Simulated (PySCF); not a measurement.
Identify the unknown among the candidates.

All candidates are C4H4F2.

* Valence photoelectron: vertical ionisation energy: 11.18 eV [ΔSCF PBE0/def2-SVPD]
* UV, first state: lowest singlet excitation: 6.48 eV (191 nm, f = 0.000) [TDDFT PBE0/def2-SVPD]
* Triplet: lowest triplet excitation (Tamm–Dancoff): 5.16 eV [TDA PBE0/def2-SVPD]
* Dipole: 2.40 D [PBE0/def2-SVPD]
* Rotational structure: rotational constants A, B, C: 5.244, 2.814, 2.768 GHz [PBE0-D3(BJ)/def2-SVP]
* UV, strongest line: among the 10 lowest singlet transitions: S10 at 9.53 eV (130 nm, f = 0.434) [TDDFT PBE0/def2-SVPD]
* 1H NMR: chemical shifts (computed TMS as zero) by class: 2.37 (1 H), 1.71 (3 H) ppm [GIAO KT3/pcSseg-2]
* Couplings: largest of the computed one-bond spin–spin couplings (means over like bonds): 19F–13C -290.6 (×2), 13C–1H +277.7, 13C–13C +201.8, 13C–1H +137.5 (×3), 13C–13C +104.5, 13C–13C +51.0 Hz [B3LYP/pcJ-1, spin–dipole term left out for some pairs]
* Polarisability: 48.4 au [PBE0/def2-SVPD]
* 13C NMR: chemical shifts (computed TMS as zero) by class: 117.6 (1 C), 75.3 (1 C), 69.1 (1 C), 28.5 (1 C) ppm [GIAO KT3/pcSseg-2]

The electronic properties come from PySCF, for the isolated species, density fitting. Levels stand in brackets. Isolated species at its PBE0-D3(BJ)/def2-SVP geometry, gas phase. NMR values are class means; diastereotopic atoms form classes of their own.

Task: Which candidate is it?
A. `FCC#CCF`
B. `CC1=CC1(F)F`
C. `C#CC(C)(F)F`
D. `FC1=C(F)CC1`

Result: C. It is `C#CC(C)(F)F`. Numbering: `[CH:1]#[C:2][C:3]([CH3:4])([F:5])[F:6]`. Its formula, C4H4F2, gives 2 degrees of unsaturation: 0 rings and 2 π bonds in the structure found. 4 carbons fall into 4 classes; from least to most shielded: CF2 carbon [C3] (117.6 ppm), alkyne carbon [C2] (75.3 ppm), terminal alkyne carbon [C1] (69.1 ppm), methyl carbon [C4] (28.5 ppm). Hydrogen classes from least to most shielded: 1 H on a terminal alkyne carbon, C1 (2.37 ppm), 3 H on a methyl carbon, C4 (1.71 ppm). The couplings run between: -290.6 Hz, fluorine of a CF2 group [F5] and CF2 carbon [C3] (with 1 like pair); +277.7 Hz, terminal alkyne carbon [C1] and its hydrogen; +201.8 Hz, terminal alkyne carbon [C1] and alkyne carbon [C2]; +137.5 Hz, methyl carbon [C4] and its hydrogen (with 2 like pairs); +104.5 Hz, alkyne carbon [C2] and CF2 carbon [C3]; +51.0 Hz, CF2 carbon [C3] and methyl carbon [C4]. The first electron is taken from the HOMO, whose largest Löwdin shares are 0.43 on the terminal alkyne carbon, 0.42 on the alkyne carbon and 0.04 on the methyl carbon. The optimised geometry has point group Cs and is an asymmetric top.

The others, at the same levels:
- `FCC#CCF` fails: it has 2 carbon classes against 4; its computed 13C shifts are 86.4 (2 C), 72.8 (2 C) ppm, 1H shifts are 5.19 (4 H) ppm and lowest singlet excitation is 6.01 eV (206 nm, f = 0.000) (against 6.48 eV).
- `FC1=C(F)CC1` fails: it has 2 carbon classes against 4; its computed 13C shifts are 124.4 (2 C), 27.1 (2 C) ppm, 1H shifts are 2.36 (4 H) ppm and vertical ionisation energy is 9.40 eV (against 11.18 eV).
- `CC1=CC1(F)F` fails: its computed 13C shifts are 138.3 (1 C), 118.2 (1 C), 107.5 (1 C), 11.2 (1 C) ppm, 1H shifts are 7.25 (1 H), 2.13 (3 H) ppm and lowest singlet excitation is 6.18 eV (201 nm, f = 0.001) (against 6.48 eV).

One-bond C–F couplings are unscaled; at this level they come out some 30 % too large in size.

Wall time of the runs with 10 atoms in the input: B3LYP/pcJ-1 indirect spin-spin coupling, 38 s; PBE0-D3(BJ)/def2-SVP geometry optimisation, 38 s; TDDFT PBE0/def2-SVPD (4 runs), 72 s to 1.7 min each; KT3/pcSseg-2 NMR shielding (4 runs), 62 s to 1.9 min each. They ran on one thread of Arm Neoverse N1 or Intel Xeon at 2.5 GHz. This isn't a like-for-like benchmark. The hosts were shared with other jobs, which can slow a run.
